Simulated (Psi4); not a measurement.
**One shape, several levels: [B2H7]−**

Aim: a comparison of 3 runs (HF/STO-3G, PBE/cc-pVDZ, MP2/6-31+G*) of [B2H7]−. 

The calculation is run with Psi4 1.11.

5 further runs of the same task are left out: 1 that didn't finish, 4 set aside as unsound or not needed.

## (1) The molecule

[B2H7]− has 9 atoms, charge -1, and is taken as a singlet. The coordinates come from a GFN2-xTB relaxation.

Bond lengths: B1–H2 1.320 Å, H2–B3 1.317 Å, B1–H4 1.200 Å, B1–H5 1.200 Å, B1–H6 1.200 Å, B3–H7 1.200 Å, B3–H8 1.200 Å, B3–H9 1.200 Å. Some angles: B1–H2–B3 179.7°, H2–B1–H4 106.0°, H2–B1–H5 106.1°, H2–B1–H6 106.1°, H4–B1–H5 112.6°, H4–B1–H6 112.6°, H5–B1–H6 112.7°, H2–B3–H7 106.1°, H2–B3–H8 106.1°, H2–B3–H9 106.2°.

## (2) Energy and gradient at HF/STO-3G (run 1)

The input, run.py:

```python
import psi4

psi4.set_memory('1600 MB')
psi4.set_num_threads(1)
psi4.core.set_output_file('output.dat', False)

geom = psi4.geometry("""
-1 1
B      0.998980     0.432440    -0.745020
H     -0.001410     0.003060     0.001110
B     -0.997930    -0.431900     0.744300
H      0.693930     1.535020    -1.106020
H      1.967190     0.430160    -0.036430
H      1.091060    -0.342710    -1.656210
H     -1.902880    -0.657850    -0.011110
H     -1.250220     0.453020     1.515040
H     -0.598710    -1.421240     1.294350
symmetry c1
no_reorient
no_com
""")

options = {'reference': 'rhf', 'puream': True, 'e_convergence': 1e-09, 'd_convergence': 1e-08, 'scf_type': 'pk'}
psi4.set_options(options)

e_tot, wfn = psi4.gradient("scf/STO-3G", molecule=geom, return_wfn=True)
psi4.oeprop(wfn, "QUADRUPOLE", "DIPOLE", "WIBERG_LOWDIN_INDICES", title="SCF")
print('gradient / Eh bohr^-1')
print(e_tot.np.round(6))
print(f'energy = {wfn.energy():.10f} Eh')
```

Launch:

```sh
$ python run.py
```

output.dat:

```text
[...]
  Running in c1 symmetry.
[...]
  Nuclear repulsion =   31.711539736682290
[...]
  Multiplicity = 1
[...]
  Nalpha       = 9
  Nbeta        = 9
[...]
    Number of basis functions: 17
[...]
   @RHF iter   1:   -52.67947354489286   -2.56652e+00   4.40212e-03 ADIIS/DIIS
[...]
   @RHF iter   8:   -52.68349366898229    0.00000e+00   1.80237e-09 DIIS
[...]
    Orbital Energies [Eh]
    ---------------------
    Doubly Occupied:
       1A     -7.111377     2A     -7.110623     3A     -0.489718
       4A     -0.400197     5A     -0.199178     6A     -0.199085
       7A     -0.194910     8A     -0.181433     9A     -0.181359
[...]
  @RHF Final Energy:   -52.68349366898229
   => Energetics <=
    Nuclear Repulsion Energy =             31.7115397366822904
    One-Electron Energy =                -136.6543058176072805
    Two-Electron Energy =                  52.2592724119427103
    Total Energy =                        -52.6834936689822868
[...]
  -Total Gradient:
     Atom            X                  Y                   Z
    ------   -----------------  -----------------  -----------------
       1       -0.018358285550    -0.007825864108     0.013688140535
       2       -0.000400771413    -0.000125138950     0.000216807911
       3        0.019047610763     0.008335364770    -0.014231836604
       4       -0.001522477457     0.020690809088    -0.009001236338
       5        0.020578596519     0.001577719012     0.009553846460
       6        0.005275256890    -0.011869818419    -0.018694302565
       7       -0.019616572477    -0.005656430495    -0.010501983455
       8       -0.008208540265     0.013870554203     0.016400566297
       9        0.003205182991    -0.018997195101     0.012569997760
[...]
 Multipole Moments:
 ------------------------------------------------------------------------------------
     Multipole            Electronic (a.u.)      Nuclear  (a.u.)        Total (a.u.)
 ------------------------------------------------------------------------------------
 L = 1.  Multiply by 2.5417464519 to convert [e a0] to [Debye]
 Dipole X            :         -0.0033550            0.0079557            0.0046008
 Dipole Y            :         -0.0014489            0.0040818            0.0026330
 Dipole Z            :          0.0021036           -0.0054235           -0.0033199
 Magnitude           :                                                    0.0062547
 L = 2.  Multiply by 1.3450342976 to convert [e a0^2] to [Debye ang]
 Quadrupole XX       :        -94.3409571           75.1829559          -19.1580012
 Quadrupole XY       :        -28.2091762           26.3860671           -1.8231091
[...]
```

The script printed:

```text
gradient / Eh bohr^-1
[[-0.018358 -0.007826  0.013688]
 [-0.000401 -0.000125  0.000217]
 [ 0.019048  0.008335 -0.014232]
 [-0.001522  0.020691 -0.009001]
 [ 0.020579  0.001578  0.009554]
 [ 0.005275 -0.01187  -0.018694]
 [-0.019617 -0.005656 -0.010502]
 [-0.008209  0.013871  0.016401]
 [ 0.003205 -0.018997  0.01257 ]]
energy = -52.6834936690 Eh
```

It took 1.5 s on 1 thread of Intel Xeon Platinum 8488C (Sapphire Rapids), shared host; peak memory 0.18 GiB.

## (3) Energy and gradient at PBE/cc-pVDZ (run 2)

The input, calc.py:

```python
import psi4

psi4.set_memory('1600 MB')
psi4.set_num_threads(1)
psi4.core.set_output_file('b2h7.out', False)

geom = psi4.geometry("""
-1 1
B      1.88779860     0.81719317    -1.40788376
H     -0.00266451     0.00578256     0.00209760
B     -1.88581439    -0.81617271     1.40652315
H      1.31133765     2.90076740    -2.09007489
H      3.71745034     0.81288459    -0.06884272
H      2.06180459    -0.64762804    -3.12978330
H     -3.59592205    -1.24315633    -0.02099486
H     -2.36257340     0.85608373     2.86301067
H     -1.13139793    -2.68575436     2.44596701
units au
symmetry c1
no_reorient
no_com
""")

options = {'basis': 'cc-pVDZ', 'reference': 'rks', 'puream': True, 'e_convergence': 1e-09, 'd_convergence': 1e-08, 'scf_type': 'pk', 'dft_radial_points': 99, 'dft_spherical_points': 590}
psi4.set_options(options)

E, wfn = psi4.gradient("PBE", return_wfn=True)
print('gradient / Eh bohr^-1')
print(E.np.round(6))
print(f'energy = {wfn.energy():.10f} Eh')
for k, v in sorted(psi4.core.scalar_variables().items()):
    print(f'{k:45s} {v:18.10f}')
```

Launch:

```sh
$ python calc.py
```

b2h7.out:

```text
[...]
  Running in c1 symmetry.
[...]
  Nuclear repulsion =   31.711539737989941
[...]
  Multiplicity = 1
[...]
  Nalpha       = 9
  Nbeta        = 9
[...]
    Number of basis functions: 63
[...]
   @RKS iter   1:   -53.46532940229956   -4.77666e-01   9.54990e-03 ADIIS/DIIS
[...]
   @RKS iter   9:   -53.78303149421444   -4.88143e-12   4.07538e-09 DIIS
[...]
    Orbital Energies [Eh]
    ---------------------
    Doubly Occupied:
       1A     -6.278699     2A     -6.278368     3A     -0.294532
       4A     -0.224947     5A     -0.100669     6A     -0.082570
       7A     -0.082498     8A     -0.065693     9A     -0.065637
[...]
  @RKS Final Energy:   -53.78303149421444
   => Energetics <=
    Nuclear Repulsion Energy =             31.7115397379899413
    One-Electron Energy =                -136.3194049699820596
    Two-Electron Energy =                  61.6083713740922931
    DFT Exchange-Correlation Energy =     -10.7835376363146107
    Empirical Dispersion Energy =           0.0000000000000000
    VV10 Nonlocal Energy =                  0.0000000000000000
    Total Energy =                        -53.7830314942144412
[...]
 Multipole Moments:
 ------------------------------------------------------------------------------------
     Multipole            Electronic (a.u.)      Nuclear  (a.u.)        Total (a.u.)
 ------------------------------------------------------------------------------------
 L = 1.  Multiply by 2.5417464519 to convert [e a0] to [Debye]
 Dipole X            :         -0.0048090            0.0079557            0.0031467
 Dipole Y            :         -0.0016795            0.0040819            0.0024023
 Dipole Z            :          0.0029529           -0.0054235           -0.0024707
 Magnitude           :                                                    0.0046666
[...]
  -Total Gradient:
     Atom            X                  Y                   Z
    ------   -----------------  -----------------  -----------------
       1       -0.000849027110    -0.000231112100     0.000598661964
       2       -0.000402404048    -0.000228355570     0.000263123479
       3        0.001359003476     0.000648179870    -0.001028695932
       4        0.007571969891    -0.013676846638     0.002515523518
       5       -0.009860627164     0.001425160954    -0.012160222782
       6        0.002012179646     0.012031188134     0.009876873216
       7        0.008903062658     0.001514851481     0.012664202596
       8        0.000006270670    -0.013411296493    -0.007897802665
       9       -0.008740463870     0.011928171877    -0.004831402427
[...]
```

On the terminal:

```text
gradient / Eh bohr^-1
[[-8.4900e-04 -2.3100e-04  5.9900e-04]
 [-4.0200e-04 -2.2800e-04  2.6300e-04]
 [ 1.3590e-03  6.4800e-04 -1.0290e-03]
 [ 7.5720e-03 -1.3677e-02  2.5160e-03]
 [-9.8610e-03  1.4250e-03 -1.2160e-02]
 [ 2.0120e-03  1.2031e-02  9.8770e-03]
 [ 8.9030e-03  1.5150e-03  1.2664e-02]
 [ 6.0000e-06 -1.3411e-02 -7.8980e-03]
 [-8.7400e-03  1.1928e-02 -4.8310e-03]]
energy = -53.7830314942 Eh
CURRENT ENERGY                                    -53.7830314942
CURRENT REFERENCE ENERGY                          -53.7830314942
DD SOLVATION ENERGY                                 0.0000000000
DFT FUNCTIONAL TOTAL ENERGY                       -53.7830314942
DFT TOTAL ENERGY                                  -53.7830314942
DFT VV10 ENERGY                                     0.0000000000
DFT XC ENERGY                                     -10.7835376363
GRID ELECTRONS ALPHA                                8.9999997559
GRID ELECTRONS BETA                                 8.9999997559
GRID ELECTRONS TOTAL                               17.9999995117
NUCLEAR REPULSION ENERGY                           31.7115397380
ONE-ELECTRON ENERGY                              -136.3194049700
PCM POLARIZATION ENERGY                             0.0000000000
PE ENERGY                                           0.0000000000
SCF ITERATION ENERGY                              -53.7830314942
SCF ITERATIONS                                      9.0000000000
SCF TOTAL ENERGY                                  -53.7830314942
TWO-ELECTRON ENERGY                                61.6083713741
XC GRID RADIAL POINTS                              99.0000000000
XC GRID SPHERICAL POINTS                          590.0000000000
XC GRID TOTAL POINTS                           498998.0000000000
```

Run time: 14 s. Hardware: 1 thread of Intel Xeon Platinum 8488C (Sapphire Rapids), shared host; peak memory 1.1 GiB.

## (4) A single-point energy at MP2/6-31+G(d) (spherical functions) (run 3)

The input, run.py:

```python
import numpy as np
from ase.calculators.psi4 import Psi4
from ase import Atoms

a = Atoms(['B', 'H', 'B', 'H', 'H', 'H', 'H', 'H', 'H'], positions=[
    [0.998980, 0.432440, -0.745020],
    [-0.001410, 0.003060, 0.001110],
    [-0.997930, -0.431900, 0.744300],
    [0.693930, 1.535020, -1.106020],
    [1.967190, 0.430160, -0.036430],
    [1.091060, -0.342710, -1.656210],
    [-1.902880, -0.657850, -0.011110],
    [-1.250220, 0.453020, 1.515040],
    [-0.598710, -1.421240, 1.294350],
])
calc = Psi4(atoms=a, method='mp2', basis='6-31+G*', memory='1600MB', num_threads=1, charge=-1, multiplicity=1, label='calc')
calc.psi4.set_options({'puream': True, 'e_convergence': 1e-09, 'd_convergence': 1e-08, 'scf_type': 'pk', 'num_frozen_docc': 2, 'mp2_type': 'conv'})
a.calc = calc

print(f'energy: {a.get_potential_energy():.6f} eV')
```

Launch:

```sh
$ python run.py
```

calc.dat:

```text
[...]
  Running in c1 symmetry.
[...]
  Nuclear repulsion =   31.711539736682294
[...]
  Multiplicity = 1
[...]
  Nalpha       = 9
  Nbeta        = 9
[...]
    Number of basis functions: 50
[...]
   @RHF iter   1:   -53.33771468310234   -1.09170e+00   5.41229e-03 ADIIS/DIIS
[...]
   @RHF iter   9:   -53.40083043352120   -1.91847e-12   3.24247e-09 DIIS
[...]
    Orbital Energies [Eh]
    ---------------------
    Doubly Occupied:
       1A     -7.365982     2A     -7.365543     3A     -0.564671
       4A     -0.474379     5A     -0.273826     6A     -0.272920
       7A     -0.272821     8A     -0.253350     9A     -0.253277
[...]
  @RHF Final Energy:   -53.40083043352120
   => Energetics <=
    Nuclear Repulsion Energy =             31.7115397366822940
    One-Electron Energy =                -136.0312028446305987
    Two-Electron Energy =                  50.9188326744271009
    Total Energy =                        -53.4008304335212003
[...]
 Multipole Moments:
 ------------------------------------------------------------------------------------
     Multipole            Electronic (a.u.)      Nuclear  (a.u.)        Total (a.u.)
 ------------------------------------------------------------------------------------
 L = 1.  Multiply by 2.5417464519 to convert [e a0] to [Debye]
 Dipole X            :          0.0095884           -0.0036593            0.0059291
 Dipole Y            :          0.0050840           -0.0018859            0.0031981
 Dipole Z            :         -0.0068981            0.0025223           -0.0043758
 Magnitude           :                                                    0.0080330
[...]
	SCS-MP2 Total Energy (a.u.)        :   -53.60612923946599
	SOS-MP2 Total Energy (a.u.)        :   -53.59543788198180
	SCSN-MP2 Total Energy (a.u.)       :   -53.45728080103773
[...]
	SOS-PI-MP2 Total Energy (a.u.)     :   -53.62787245672524
[...]
	MP2 Total Energy (a.u.)            :   -53.59507737969095
[...]
```

The script printed:

```text
energy: -1458.396340 eV
```

Run time: 2 s. Hardware: 1 thread of Intel Xeon Platinum 8488C (Sapphire Rapids), shared host; peak memory 0.22 GiB.

## (5) The series

```csv
run,level,integration grid,task,energy (Eh),HOMO energy (eV),LUMO energy (eV),HOMO–LUMO gap (eV),wall time
1,HF/STO-3G,–,gradient,-52.683494,-4.94,14.78,19.71,1.5 s
2,PBE/cc-pVDZ,99 radial × 590 angular,gradient,-53.783031,-1.79,4.63,6.42,14 s
3,MP2/6-31+G* (spherical functions),–,energy,-53.595077,-6.89,5.27,12.16,2 s
```

## (6) Outcome

| quantity | value |
| --- | --- |
| run 3: total energy | -53.59508 Eh |
| run 3: HOMO energy (Hartree–Fock orbitals) | -6.89 eV |
| run 3: LUMO energy (Hartree–Fock orbitals) | 5.27 eV |
| run 3: HOMO–LUMO gap (to an unbound level, set by the basis) | 12.16 eV |
| run 3: correlation energy (2 core orbitals frozen) | -194.2 mEh |

What this shows: In run 1 the basis is minimal, so the values are rough. All runs together took 18 s, the longest 14 s.
